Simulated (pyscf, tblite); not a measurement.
**Routes from Cl–Ge•(Cl)–Cl (SMILES [Cl][Ge]([Cl])[Cl]) + H₂O (SMILES O)**

Candidate steps break at most two bonds and form at most two. Each was searched with GFN2-xTB (tblite) first. Single points on ωB97X-D3(BJ)/def2-SVP structures (PySCF, gas phase). Energies: ωB97M-D3(BJ)/def2-TZVP, kcal/mol, from the separated reactants, doublet surface; ΔG‡ with ideal gas, 1 atm, RRHO with modes under 100 cm⁻¹ raised to 100, one conformer, R ln 2 for chiral ones without a mode under 150 cm⁻¹.

```
products                               type   ΔE‡     ΔE  ΔG‡ 298 K  ΔG‡ 900 K  ν‡ (cm⁻¹)
---------------------  --------------------  ----  -----  ---------  ---------  ---------
HCl + HO–Ge•(Cl)–Cl    four-centre exchange  12.0   +8.2       19.9       40.4       848i
HO–Ge(Cl)(Cl)–Cl + H•     substitution at O  36.8  +21.3       41.6       59.2      1766i
```

Row 1: On the reactant side the descent ends in an adduct with a Ge–O contact, 1.7 kcal/mol under the separated species and 14.7 kcal/mol under the saddle at ωB97X-D3(BJ)/def2-TZVP. On the product side the descent ends in a complex, 4.7 kcal/mol under the separated species and 7.6 kcal/mol under the saddle at ωB97X-D3(BJ)/def2-TZVP. Row 2: On the reactant side the descent ends in a complex (not fully relaxed), 7.7 kcal/mol under the separated species and 44.1 kcal/mol under the saddle at ωB97X-D3(BJ)/def2-TZVP. 

Candidates for which no direct saddle was found, with how the search ended (this doesn't prove that none exists):
- Cl–GeH(Cl)–Cl + OH: saddle search did not converge
- Cl + HO–GeH(Cl)–Cl: search stopped unfinished

Plain bond fissions and candidates not yet searched are not listed, and one of them may be faster. Each barrier is that of the saddle found; lower ones may exist. Elements up to Kr have no core potential and no relativistic terms here.
